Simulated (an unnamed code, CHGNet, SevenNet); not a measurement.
**SrMoO4 (I4₁/a, No. 88): properties by level of theory**

| level (code) | equilibrium lattice constant a (Å) | lattice parameter c (Å) |
|---|---|---|
| CHGNet 0.3.0 (CHGNet) | 5.489 | (withheld) |
| SevenNet-0 (SevenNet) | (withheld) | 12.225 |
| r²SCAN (unnamed code) | 5.410 | (withheld) |
| r²SCAN-D4 (unnamed code) | 5.395 | 11.936 |
| r²SCAN+rVV10 (unnamed code) | 5.384 | 11.894 |

Task: Some entries are withheld; supply them.

Result: 
- CHGNet 0.3.0 (CHGNet), lattice parameter c (Å): 12.155
- SevenNet-0 (SevenNet), equilibrium lattice constant a (Å): 5.482
- r²SCAN (unnamed code), lattice parameter c (Å): 11.991

The unnamed code's density-functional and Hartree–Fock values are scalar-relativistic unless marked +SOC, with PAW data made under PBE.

The computed numbers hold no vibrational or temperature effects.
